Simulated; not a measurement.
**FH: composite energy at a relaxed geometry**

A script is to give a composite energy at a relaxed geometry; the system is FH.

Computed with an electronic-structure code through its Python package. The levels of theory stand in the script.

### Step 1. The structure

Bond lengths: H1–F2 0.935 Å.

The script reads fh.xyz:

```xyz
2

H     0.00000    0.00000    0.00000
F     0.00000    0.00000    0.93500
```

### Step 2. The script

composite_fh.py reads:

```python
'''A composite energy for FH: DFT geometry, MP2 basis limit, coupled-cluster correction.'''

import itertools

import dft
from ase.data import atomic_numbers, covalent_radii
import numpy as np

geometry = dft.Crystal.molecule_from_extxyz('fh.xyz')

calc = (
    geometry.calculation()
    .basis(gaussian='def2-SVP')
    .functional('r2scan')
)
symbols = [site.symbol for site in geometry.cartesian_sites]
start = np.array([site.position_ang for site in geometry.cartesian_sites], dtype=float)
rep = calc.relax(force_tolerance=0.01).run(threads=1, backend='cpu').report
end = np.array(rep['positions_ang'])
# pairs closer than 1.2 times the sum of covalent radii, before or after
radius = [covalent_radii[atomic_numbers[s]] for s in symbols]
span = lambda where, i, j: np.linalg.norm(where[i] - where[j])
bonded = [(i, j) for i, j in itertools.combinations(range(len(symbols)), 2) if min(span(start, i, j), span(end, i, j)) < 1.2 * (radius[i] + radius[j])]
print('pair        before    after (A)')
for i, j in bonded:
    print(f'{symbols[i]}{i}-{symbols[j]}{j}'.ljust(10), f'{span(start, i, j):8.4f} {span(end, i, j):8.4f}')

minimum = dft.Crystal.molecule()
for symbol, place in zip(symbols, end):
    minimum = minimum.atom(symbol, place.tolist())
at_minimum = minimum.calculation()
# MP2 extrapolated to the basis limit, plus the small-basis difference CCSD(T) - MP2
level = lambda method, basis: at_minimum.basis(gaussian=basis).correlation(method).run(threads=1, backend='cpu').report
small, large, cluster = level('mp2', 'cc-pVDZ'), level('mp2', 'cc-pVTZ'), level('ccsd_t', 'cc-pVDZ')
corr = lambda each: (each['free_energy_ev'] - each['reference_energy_ev']) / 27.211386246
mp2_limit = (27 * corr(large) - 8 * corr(small)) / 19
pieces = {'HF / cc-pVTZ': large['reference_energy_ev'] / 27.211386246, 'MP2 correlation, DZ-TZ limit': mp2_limit, 'CCSD(T) - MP2 / cc-pVDZ': corr(cluster) - corr(small)}
for name, value in pieces.items():
    print(f'{name:32s} {value:14.6f} Ha')
print(f'{"sum":32s} {sum(pieces.values()):14.6f} Ha')
print('T1 diagnostic', round(cluster['correlation']['coupled_cluster']['t1_diagnostic'], 4))
```

### Step 3. Launch

Started as:

```
$ python composite_fh.py
```

The log of the run:

```text
pair        before    after (A)
H0-F1        0.9350   0.9230
HF / cc-pVTZ                        -100.057692 Ha
MP2 correlation, DZ-TZ limit          -0.301613 Ha
CCSD(T) - MP2 / cc-pVDZ               -0.007112 Ha
sum                                 -100.366417 Ha
T1 diagnostic 0.0057
```

Run time: 2.1 s. Hardware: 1 thread of Arm Neoverse V2, shared host; peak memory 0.15 GiB.

### Step 4. Path of the relaxation of run 0

Step by step:

```
step  E - E(step 1) (eV)  largest force component (eV/Å)
   1              0.0000                          0.6760
   2             -0.0039                          0.1527
   3             -0.0041                          0.0049
```

Step 1 is the start.

Before: Bond lengths: H1–F2 0.935 Å.

After: Bond lengths: H1–F2 0.923 Å.

Run 0 is this relaxation; the runs after it count from 1.

### Step 5. Run by run

The 3 runs, in the order started:

| run | basis | method | energy (eV) | iterations in all | CPU time (s) |
| --- | --- | --- | --- | --- | --- |
| 1 | cc-pVDZ | mp2 | -2727.1532 | 12 | 0.03 |
| 2 | cc-pVTZ | mp2 | -2730.1118 | 12 | 0.09 |
| 3 | cc-pVDZ | ccsd_t | -2727.3468 | 18 | 0.16 |

### Step 6. What came out

| quantity | value |
| --- | --- |
| T1 diagnostic | 0.0057 |
| composite energy | -100.366417 Ha |
| runs compared | 3 |

What this shows: All 3 runs converged (12 to 18 cycles). A T1 diagnostic under about 0.02 supports a single-reference treatment, as here. Run 0: The relaxation took 2 moves; the largest shift is 0.006 Å. The start was already close to the minimum. Reading the output:
- The sum leaves out core correlation, relativity, the Hartree-Fock basis error and zero-point energy; a DZ-TZ extrapolation is rough.
- Inner cores stay frozen, so this is valence correlation.
- An extrapolation from small basis sets is rough.
